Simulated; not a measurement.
Pulling the pair apart

The pair of CH₂O (SMILES C=O, atoms 1–4) and HCN (SMILES C#N, atoms 5–7), both closed shells, in one local arrangement (a lower one may exist), relaxed at PBE0-D4/def2-TZVP:

C1  (0.127, 0.221, -1.644)
O2  (0.021, 0.937, -0.687)
H3  (0.195, 0.633, -2.668)
H4  (0.161, -0.881, -1.551)
C5  (-0.167, -0.287, 2.166)
N6  (-0.227, -0.867, 3.154)
H7  (-0.110, 0.244, 1.229)
(Å)

HCN is shifted rigidly along the line between the mean atom positions of the two fragments (negative: closer). Counterpoise interaction energies in kJ/mol. Basis: def2-TZVPPD; cores frozen in the correlated methods.

```
shift (Å)    MP2  PBE0-D4  PBE-D4
    -0.20  -14.1    -18.8   -17.5
    -0.10  -16.6    -20.5   -19.3
     0.00  -17.7    -20.9   -19.9
     0.10  -17.9    -20.6   -19.7
     0.25  -17.2    -19.3   -18.6
     0.51  -14.7    -16.2   -15.6
     1.02   -9.9    -10.7   -10.3
     2.04   -4.7     -5.0    -4.6
```

Q: What does CCSD(T) give at these shifts? (To be estimated.)

A: Computed: -14.0, -16.6, -17.8, -18.0, -17.4, -14.9, -10.0, -4.7 kJ/mol. For zero shift, CCSD(T) at an estimated basis limit (MP2 extrapolated from triple and quadruple zeta, plus CCSD(T) − MP2 in triple zeta) gives -19.2 kJ/mol. These are counterpoise interaction energies, counted from the two frozen fragments.

No T1 diagnostic of these runs exceeds 0.016.

For scale, one of the runs: CCSD(T)/def2-TZVPPD, 202 basis functions (an equivalent command: `dft run in.yaml --threads 2`). The run took 62 s on 2 CPU threads (shared host), with 2.7 GiB of host memory at its peak.
